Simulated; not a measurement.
Mulliken charges of C2H2FN (`NC#CF`) from ωB97M-V/def2-TZVPP (PBE0-D4/def2-TZVP geometry).

```csv
atom,x (Å),y (Å),z (Å),charge (e)
N1,-0.432,1.025,-0.270,-0.281
C2,-0.003,-0.235,-0.023,0.107
C3,0.322,-1.369,0.157,0.040
F4,0.675,-2.586,0.353,-0.162
H5,0.211,1.577,-0.817,0.148
H6,-0.731,1.525,0.555,0.148
```

**Question.** By hand: the dipole of these point charges (1 e Å = 4.8032 D).

**Answer.** Σ q r = (-0.052, 0.510, -0.016) e Å, of length 0.513 e Å = 2.46 D.

**Question.** How does the dipole of the full density compare? (Best estimate.)

**Answer.** The calculation gave: (0.072, 0.445, 0.067) e Å, 2.19 D; the point charges give 1.12 times that, at 18° from its direction.

Point charges leave out the atoms' own dipoles, such as those of lone pairs, and Mulliken's split depends on the basis, so the close match here is no proof of good charges.

Wall-clock times of runs on this molecule (6 atoms): PBE0-D4/def2-TZVPP single point, 1.1 s; PBE0-D4/def2-TZVP vibrational analysis, 45 s. They ran on 2 threads of Intel Xeon 6975P-C. The hosts were shared with other jobs. The program was a development build.
